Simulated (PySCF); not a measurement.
Rock-salt MgS was calculated with PBE0 in PySCF (GTH pseudopotentials, Gaussian basis, DZ basis).

The same calculation (at the measured cell, 17.609 Å³/atom) with different numerical settings:

```
run  k mesh  gap on the mesh (eV)  total energy (eV/atom)
---  ------  --------------------  ----------------------
1     2×2×2                 4.562              -1000.9098
2     3×3×3                 5.586              -1001.4029
3     4×4×4                 4.536              -1001.4661
```

In the column total energy (eV/atom) the first row differs from the last by +0.5563 and the next to last by +0.0632.

The gap jumps at 3×3×3 because that mesh misses the X point, where the conduction band has its minimum on the other two meshes; 5.586 eV is the direct gap at Γ.

The last row is no converged limit: other settings stay fixed.
